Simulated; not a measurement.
Input for the program: U-CCSD(T)/cc-pV(D+d)Z on COS (SMILES O=C=S), a point of a bond scan (R = 3.593 Å). Files ending in .json are basis or fitting sets from the Basis Set Exchange.

Input:
```yaml
crystal:
  periodic: [false, false, false]
  atoms:
    - {symbol: O, position_ang: [-0.00000000, -0.00000000, -1.68048582]}
    - {symbol: C, position_ang: [-0.00000000, -0.00000000, -0.52503320]}
    - {symbol: S, position_ang: [0.00000000, 0.00000000, 3.06794299]}
basis:
  gaussian:
    orbitals: cc-pV_D+d_Z.json
correlation: {method: ccsd_t, electrons: outside_noble_gas}
scf: {omitted_lower_state_checks: [cluster_reference]}
magnetization: {spin_polarized: true, initial_magnetization: 0}
```

Output:

```
WARN dft: RAYON_NUM_THREADS=1 ignored (pool sized by the plan → 1); use --threads N
Functional definition: HF
these checks for a lower state are left out or cut short: cluster_reference
integrals: 0.03 GiB planned
492 factors; integrals over basis functions are off by at most 1.3e-3 eV
mean field: 0.10 GiB planned
mean field evaluation 1: about -13880.5180 eV, gradient 1.9e1 eV
mean field evaluation 2: about -13880.5220 eV, gradient 1.9e1 eV
mean field evaluation 4: about -13882.1629 eV, gradient 1.6e0 eV
mean field evaluation 8: about -13882.1854 eV, gradient 9.7e-4 eV
mean field evaluation 16: about -13883.5680 eV, gradient 2.1e0 eV
mean field evaluation 32: about -13883.8728 eV, gradient 1.1e-9 eV
mean field evaluation 64: about -13882.0415 eV, gradient 1.4e-3 eV
mean field evaluation 96: about -13883.2495 eV, gradient 8.0e0 eV
mean field evaluation 128: about -13883.8154 eV, gradient 2.4e-1 eV
mean field evaluation 160: about -13883.8720 eV, gradient 3.0e-3 eV
mean field evaluation 192: about -13883.8514 eV, gradient 9.9e-1 eV
mean field evaluation 224: about -13883.8710 eV, gradient 4.5e-4 eV
mean field -13883.87284645 eV, -510.2229162799 hartree, gradient 1.9e-9 eV, S^2 1.021678; 20 other end points of the search recorded, 0 dependent functions left out
7 core orbitals not correlated
reference -13883.87284645 eV, -510.2229162799 hartree; 8, 8 occupied and 36, 36 virtual orbitals, 492 factors
second order -10.14624340 eV of doubles, -0.00000000 eV of singles
coupled cluster: 0.12 GiB planned
cycle   1  -10.35298426 eV  change   -2.1e-1 eV  update   1.1e-1
cycle   2  -10.79179818 eV  change   -4.4e-1 eV  update   4.1e-2
cycle   3  -10.94959344 eV  change   -1.6e-1 eV  update   2.6e-2
cycle   4  -10.96004827 eV  change   -1.0e-2 eV  update   1.6e-2
cycle   5  -11.00260163 eV  change   -4.3e-2 eV  update   1.4e-2
cycle   6  -11.04159913 eV  change   -3.9e-2 eV  update   8.2e-3
cycle   7  -11.04610925 eV  change   -4.5e-3 eV  update   1.9e-3
cycle   8  -11.04746619 eV  change   -1.4e-3 eV  update   8.8e-4
cycle   9  -11.04803303 eV  change   -5.7e-4 eV  update   5.3e-4
cycle  10  -11.04785269 eV  change    1.8e-4 eV  update   4.3e-4
cycle  11  -11.04805672 eV  change   -2.0e-4 eV  update   3.4e-4
cycle  12  -11.04797900 eV  change    7.8e-5 eV  update   2.0e-4
cycle  13  -11.04809005 eV  change   -1.1e-4 eV  update   8.6e-5
cycle  14  -11.04808561 eV  change    4.4e-6 eV  update   5.5e-5
cycle  15  -11.04804205 eV  change    4.4e-5 eV  update   3.4e-5
cycle  16  -11.04804939 eV  change   -7.3e-6 eV  update   1.9e-5
cycle  17  -11.04804553 eV  change    3.9e-6 eV  update   1.1e-5
coupled cluster: 0.12 GiB planned
perturbative correction -0.45896783 eV, -0.0168667567 hartree
WARN: the results are in doubt because among natural orbitals full CI differs from the method by +0.815 eV
Total energy: -13895.37985981 eV, -510.6457912214 hartree
In doubt: among natural orbitals full CI differs from the method by +0.815 eV
Checks for a lower state left out: cluster_reference
```

Self-consistency was reached. Its determinant has ⟨S²⟩ = 1.02, a mixture of spin states.

Warnings raised: large difference.

Cost: roughly 4 core-seconds.
